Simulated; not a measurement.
Input (B3LYP-D3(BJ)/def2-TZVP):

Input:
```yaml
crystal:
  periodic: [false, false, false]
  atoms:
    - {symbol: C, position_ang: [0.05841850, 1.20984419, -0.10719381]}
    - {symbol: O, position_ang: [0.10443172, -0.00249511, 0.68715273]}
    - {symbol: C, position_ang: [0.04689725, -1.21944966, -0.09963650]}
    - {symbol: H, position_ang: [0.10735512, 2.05982813, 0.57194701]}
    - {symbol: H, position_ang: [0.93693114, 1.21933463, -0.75156486]}
    - {symbol: H, position_ang: [-0.84571364, 1.26354201, -0.71474463]}
    - {symbol: H, position_ang: [0.08619287, -2.06559604, 0.58487121]}
    - {symbol: H, position_ang: [-0.85703841, -1.26751497, -0.70797830]}
    - {symbol: H, position_ang: [0.92601656, -1.24204701, -0.74291344]}
    - {symbol: H, position_ang: [-0.64157669, 0.00269153, 1.32278710]}
basis:
  gaussian:
    orbitals: def2-TZVP
hamiltonian:
  xc: b3lyp
  dispersion: d3bj
total_charge: 1
relax: {f_tol: 0.002, max_steps: 150}
```

End of the output:

```
the calculation of the forces begins
reference -4228.80036480 eV, -155.4055470226 hartree; 13, 13 occupied and 122, 122 virtual orbitals, 819 factors
relax step   5: F+E_penalty+E_count = -4229.01710298 eV  Δ(F+E_penalty+E_count) = -2.392e-4 eV  max|allowed force component| = 2.112e-2 eV/Å  Δτ_max = 0.0165 Å  (29 SCF iters, accepted)
these checks for a lower state are left out or cut short: starts, cluster_reference, orbital_swaps, neighbouring_geometries, increment
integrals: 0.04 GiB planned
819 factors; their error is unknown
mean field: 0.45 GiB planned
mean field -4228.80015625 eV, -155.4055393583 hartree, gradient 2.7e-5 eV, S^2 0.000000; 0 other end points of the search recorded, 0 dependent functions left out
the calculation of the forces begins
reference -4228.80037697 eV, -155.4055474697 hartree; 13, 13 occupied and 122, 122 virtual orbitals, 819 factors
relax step   6: F+E_penalty+E_count = -4229.01713473 eV  Δ(F+E_penalty+E_count) = -3.176e-5 eV  max|allowed force component| = 1.496e-3 eV/Å  Δτ_max = 0.0031 Å  (30 SCF iters, accepted)
integrals: 0.04 GiB planned
819 factors; their error is unknown
mean field: 0.45 GiB planned
mean field evaluation 64: about -4228.8002 eV, gradient 4.3e-2 eV
mean field -4228.80015625 eV, -155.4055393583 hartree, gradient 2.7e-5 eV, S^2 0.000000; 1 other end points of the search recorded, 0 dependent functions left out
the calculation of the forces begins
reference -4228.80037697 eV, -155.4055474697 hartree; 13, 13 occupied and 122, 122 virtual orbitals, 819 factors
Total energy: -4229.01735545 eV, -155.4135212820 hartree
Atom 0 at     0.054620     1.268579    -0.132221 Å, force    -0.001486     0.000716     0.000497 eV/Å
Atom 1 at     0.067262    -0.002555     0.648967 Å, force     0.000603    -0.000031     0.000929 eV/Å
Atom 2 at     0.042292    -1.278314    -0.124349 Å, force    -0.001496    -0.000684     0.000512 eV/Å
Atom 3 at     0.103475     2.065412     0.602935 Å, force    -0.000093     0.000732     0.000017 eV/Å
Atom 4 at     0.950960     1.238630    -0.742153 Å, force     0.000941    -0.000042    -0.000532 eV/Å
Atom 5 at    -0.853340     1.302675    -0.728888 Å, force     0.000165    -0.000023     0.000073 eV/Å
Atom 6 at     0.083066    -2.071028     0.615736 Å, force    -0.000076    -0.000726     0.000027 eV/Å
Atom 7 at    -0.865793    -1.307143    -0.721104 Å, force     0.000163     0.000031     0.000107 eV/Å
Atom 8 at     0.939060    -1.260986    -0.734139 Å, force     0.000921     0.000024    -0.000576 eV/Å
Atom 9 at    -0.599690     0.002868     1.357942 Å, force     0.000358     0.000002    -0.001055 eV/Å
Dipole moment:    -0.221767     0.001403     0.107436 e Å
```
